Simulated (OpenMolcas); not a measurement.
# NH+ (SMILES [NH+]), step by step

Aim: a single-point energy (UHF/6-311G), then a single-point energy (CASSCF(3,3)/6-311G) of NH+. 

Program for the calculation: OpenMolcas 26.06.

## Step 1: The molecule

NH+ has 2 atoms, charge +1, and is taken as a doublet. SMILES: `[NH+]`. The N1–H2 distance was set to 2.732 Å, away from the relaxed value.

## Step 2: A single-point energy at UHF/6-311G (run 1)

The input, step1.inp:

```
&GATEWAY
 BasLib = $CurrDir
 Coord
 2
 angstrom
 N        0.000000       0.000000      -1.638950
 H        0.000000       0.000000       1.092650
 Basis = 6-311G
 Group = NoSym

&SEWARD

&SCF
 UHF
 Charge = 1
 Spin = 2
 Scramble = 0.25
 PrOrbitals = 1 1
```

The basis set 6-311G is read from a file made from the Basis Set Exchange's data (not shown).

Command:

```sh
$ export MOLCAS_MEM=1860
$ pymolcas step1.inp > step1.log
```

Standard output:

```text
--- Start Module: gateway ---
[...]
--- Stop Module: gateway /rc=_RC_ALL_IS_WELL_ ---
--- Start Module: seward ---
[...]
      Basis functions           16
--- Stop Module: seward /rc=_RC_ALL_IS_WELL_ ---
--- Start Module: scf ---
[...]
       Convergence after  28 Iterations
[...]
::    Total SCF energy                                -54.3871149609
[...]
      Total spin, S                                     0.9157673018
[...]
      Total electronic charge=    7.000000
      Total            charge=    1.000000
[...]
      Dipole Moment (debye):
      Origin of the operator (angstrom)=    0.0000    0.0000   -1.4556
                   X=  1.0470E-07               Y=  1.0339E-06               Z=  1.2556E-01           Total=  1.2556E-01
      Center of Charge (angstrom)
[...]
--- Stop Module: scf /rc=_RC_ALL_IS_WELL_ ---
[...]
```

Wall time 2.1 s (1 thread of Arm Neoverse V1, shared host); peak memory 0.37 GiB.

## Step 3: The energy at CASSCF(3,3)/6-311G (run 2)

The input, step2.inp:

```
* HN CASSCF

&GATEWAY
  BasLib
  $CurrDir
  Coord
  2
  angstrom
  N        0.000000       0.000000      -1.638950
  H        0.000000       0.000000       1.092650
  Basis
  6-311G
  Group
  NoSym

&SEWARD

&RASSCF
  FileOrb
  $CurrDir/step1.UnaOrb
  Spin
  2
  Nactel
  3 0 0
  Inactive
  2
  Ras2
  3
  OrbListing
  Nothing
  OrbAppear
  Compact
```

The basis set 6-311G is read from a file made from the Basis Set Exchange's data (not shown).

Command:

```sh
$ export MOLCAS_MEM=1860
$ pymolcas step2.inp > step2.log
```

Standard output:

```text
--- Start Module: gateway ---

                                              &GATEWAY

                       available to each process: 1.9 GB of memory, 1 thread

 Basis Set     1 Label: N.6-311G
 Basis set is read from library:.
 basistype.tbl is not found

 Basis Set     2 Label: H.6-311G
 Basis set is read from library:.
 basistype.tbl is not found

++    Symmetry information:
      ---------------------

                    Character Table for C1

                             E
                    a        1  x, y, xy, Rz, z, xz, Ry, yz, Rx, I
--

++    Basis set information:
      ----------------------

      Basis set label: N.6-311G.........

      Electronic valence basis set:
      ------------------
      Associated Effective Charge   7.000000 au
      Associated Actual Charge      7.000000 au
      Nuclear Model: Point charge

[... 145 lines left out ...]
                                         RASSCF iterations: Energy and convergence statistics
[... 18 lines left out ...]
      No convergence after200 iterations
[... 11 lines left out ...]
      energy=     -54.384535
[... 10 lines left out ...]
      *                                                    Final results                                                     *
[... 16 lines left out ...]
      Final state energy(ies):
[... 32 lines left out ...]
      Dipole Moment (debye):
[... 13 lines left out ...]
      Mulliken spin population analysis for root number:  1
      ---------------------------------------------------

++    Molecular charges:
      ------------------

      Mulliken spin population per centre
      ---------------------------

                N1      H2
      Total    1.3070 -0.3070

      Total electronic spin=    1.000000
--

      Average orbitals are written to the RASORB file
      Natural orbitals for root   1 are written to the RASORB.1 file
      Spin density orbitals for root   1 are written to the SPDORB.1 file

--- Stop Module: rasscf /rc=_RC_NOT_CONVERGED_ ---
--- Module rasscf spent 8 seconds ---

.#######################.
.# Convergence problem #.
.#######################.

    Timing: Wall=9.16 User=7.86 System=1.26
```

Run time: 9.6 s. Hardware: 1 thread of Arm Neoverse V1, shared host; peak memory 0.37 GiB.

The run stopped without converging.

## Step 4: Outcome

| quantity | value |
| --- | --- |
| run 1, UHF/6-311G: total energy | -54.38711 Eh |
| run 1, UHF/6-311G: HOMO energy (highest over α and β) | -19.16 eV |
| run 1, UHF/6-311G: LUMO energy (lowest over α and β) | -12.09 eV |
| run 1, UHF/6-311G: ⟨S²⟩ | 1.754 |
| run 2, CASSCF(3,3)/6-311G | no result (not converged) |

**Reading.** ⟨S²⟩ (run 1, UHF/6-311G) is 1.75 where a pure doublet has 0.75: the reference is spin-contaminated. 1 of the 2 runs did not end normally.
